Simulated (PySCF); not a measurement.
Molecule: Trifluoroethylene, C$_{2}$HF$_{3}$.

Structure with atom numbers: `[F:1][CH:2]=[C:3]([F:4])[F:5]`. Each H is labelled by its parent atom.

Geometry PBE0-D3(BJ)/def2-SVP throughout; GIAO in PySCF, gas phase, one conformer, non-relativistic; equivalent atoms averaged; basis pcSseg-2.

Task: How do the shifts δ (against CFCl3, TMS at the same level) depend on the functional? (ppm; last column core-seconds on shared hosts with different chips, so compare them loosely)

Result: 
```
functional                    kind      F4      F5      F1     C3     C2  H(C2)  core-s
        HF            Hartree–Fock   -75.0  -105.8  -185.5  162.2  122.6   6.68     4.9
       LDA                     LDA  -115.2  -147.2  -236.5  175.8  131.5   6.74      12
       PBE                     GGA  -112.2  -143.3  -228.8  171.2  126.7   6.65      15
      BLYP                     GGA  -112.6  -143.5  -227.2  172.9  127.5   6.68      15
      BP86                     GGA  -112.9  -143.8  -228.6  170.7  126.4   6.62      15
      OPBE                     GGA  -105.3  -135.4  -218.7  164.3  122.2   6.56      16
       KT2                     GGA  -122.8  -155.4  -241.0  164.8  120.4   6.65      16
       KT3                     GGA  -114.6  -146.0  -228.2  162.9  119.3   6.62      15
     B97-D                     GGA  -108.9  -139.2  -221.0  167.1  123.7   6.60      15
     B3LYP           global hybrid  -101.4  -132.5  -215.4  172.0  128.1   6.67     9.3
      PBE0           global hybrid   -98.3  -129.5  -213.7  170.0  127.2   6.63     9.8
  mPW1PW91           global hybrid   -97.4  -128.3  -211.8  170.1  127.5   6.61     9.7
      WP04           global hybrid   -95.6  -124.4  -196.6  172.6  131.1   6.52      18
     B97-2           global hybrid   -98.0  -128.6  -210.6  167.4  125.1   6.59      19
 BHandHLYP           global hybrid   -89.5  -120.7  -202.4  169.6  127.6   6.69      16
 CAM-B3LYP  range-separated hybrid   -93.4  -124.5  -208.9  174.1  130.3   6.74      22
   wB97X-D  range-separated hybrid   -93.0  -123.3  -206.6  170.9  128.1   6.61      22
   LC-wPBE  range-separated hybrid   -81.0  -111.0  -196.1  175.2  132.1   6.69      28
```

Task: Which nucleus moves most, in ppm?

Result: F1 (vinylic fluorine): from -241.0 ppm with KT2 to -185.5 ppm with HF. The smallest spread is 0.22 ppm, at H(C2). Proton shifts span only some 12 ppm, so a few tenths of a ppm matter as much there as several ppm in carbon.

Hardware used for the timed runs behind this: one thread of Arm Neoverse N1 or Arm Neoverse V1 (where recorded). Some machines were shared with other jobs.
